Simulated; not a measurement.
For zinc-blende AlN (metastable phase), PBEsol-D3(BJ) (plane waves, PAW) gives:

```
Item                                  Result
------------------------------  ------------
equilibrium lattice constant a       4.352 Å
bulk modulus                         207 GPa
cohesive energy                 6.30 eV/atom
```

Task: What does r²SCAN0 (plane waves, PAW) give for the same quantities?

Result: 
- lattice constant a: 4.348 Å (drops by 0.1 %)
- bulk modulus: 222 GPa (grows by 7.2 %)
- cohesive energy: 5.67 eV/atom (shrinks by 0.63 eV/atom)

Changes are worked out from the printed values.

Unless a cell is named, each level is at its own relaxed cell (PBEsol-D3(BJ) 10.31, r²SCAN0 10.27 Å³/atom).

The program's density-functional and Hartree–Fock values are scalar-relativistic unless marked +SOC, with PAW data made under PBE.
